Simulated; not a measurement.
Antifluorite Na₂Se, treated with rVV10 (PAW).

Settings: plane-wave cutoff 520 eV, 8×8×8 k mesh, Fermi–Dirac smearing 0.01 eV, scalar-relativistic PAW data made under PBE.

The cell is scaled about its equilibrium volume:

```
V (Å³/atom)  P (GPa)  direct gap at Γ (eV)
-----------  -------  --------------------
24.765          1.79                 1.997
25.292          1.13                 1.935
25.819          0.53                 1.876
26.346          0.00                 1.820
26.873         -0.48                 1.766
27.400         -0.91                 1.714
27.927         -1.30                 1.665
```

A straight line through the gaps at Γ against ln V gives a volume deformation potential dE_g(Γ)/d ln V of -2.8 eV: the gap at Γ widens under compression.

Spin–orbit coupling is not included.
